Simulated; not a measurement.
# Worked example: the barrier

An elementary step of CH6N2O2, closed shell (CH₄N₂O ([NH][C]([NH2])[OH]) + H₂O → CH₄N₂O ([NH2][C]([NH2])[O]) + H₂O; bonds formed: H1–O7, N5–H6; bonds broken: H1–O2, H6–O7). “Start” is the structure reached by relaxing down from the saddle towards the reactants; PBE0-D4/def2-TZVP structures. The saddle:

H1  (-1.114, 0.347, -0.984)
O2  (-1.068, -0.595, -0.312)
C3  (0.053, -0.480, 0.311)
N4  (0.340, -1.461, 1.203)
N5  (0.822, 0.555, 0.089)
H6  (0.204, 1.269, -0.785)
O7  (-0.722, 1.427, -1.536)
H8  (1.281, -1.568, 1.533)
H9  (-0.227, -2.289, 1.151)
H10  (1.688, 0.619, 0.598)
H11  (-1.257, 2.177, -1.267)
(Å)

Basis: def2-TZVPP and def2-QZVPP; cores frozen in the correlated methods.

Energies in eV:

| quantity | saddle | start |
| --- | --- | --- |
| Hartree–Fock, triple zeta (X = 3) | -8166.31133 | -8167.15085 |
| Hartree–Fock, quadruple zeta (X = 4) | -8166.68573 | -8167.53309 |
| MP2 correlation, X = 3 | -29.86022 | -29.40438 |
| MP2 correlation, X = 4 | -32.08049 | -31.62283 |
| CCSD(T) correlation, X = 3 | -31.44823 | -31.07093 |

Work out the barrier at the basis limit: extrapolate Hartree–Fock as E(X) = E∞ + A exp(−7.88 √X) and the MP2 correlation as E(X) = E∞ + B X^−2.97 (the exponents that Neese and Valeev fitted for def2-TZVPP and QZVPP), then add CCSD(T) − MP2 in triple zeta.

Each step is linear, so take the differences first (saddle − start): Hartree–Fock 0.83952 (X = 3) and 0.84736 (X = 4); MP2 correlation -0.45584 and -0.45766; CCSD(T) correlation -0.37730.
Two points give E∞ = E(4) + w [E(4) − E(3)], with w = 1/(exp(7.88 (2 − √3)) − 1) = 0.1377 for Hartree–Fock and w = 1/((4/3)^2.97 − 1) = 0.7407 for the correlation.
Hartree–Fock: 0.84736 + 0.1377 × 0.00784 = 0.8484 eV.
MP2 correlation: -0.45766 + 0.7407 × (-0.00182) = -0.4590 eV.
CCSD(T) − MP2: -0.37730 − (-0.45584) = 0.0785 eV.
Sum: 0.8484 + (-0.4590) + 0.0785 = 0.4679 eV, or 10.79 kcal/mol. Plain CCSD(T) in triple zeta gives 0.4622 eV, so the larger basis shifts the result by 0.0057 eV.

No T1 diagnostic of these runs exceeds 0.014.

Labels in which every atom is bracketed show which atoms are joined, not bond orders.

For scale, one of the runs: CCSD(T)/def2-TZVPP, 239 basis functions (an equivalent command: `dft run in.yaml --threads 4`). Hardware: 4 CPU threads, shared host. Wall time 2.6 min; peak host memory 5 GiB.
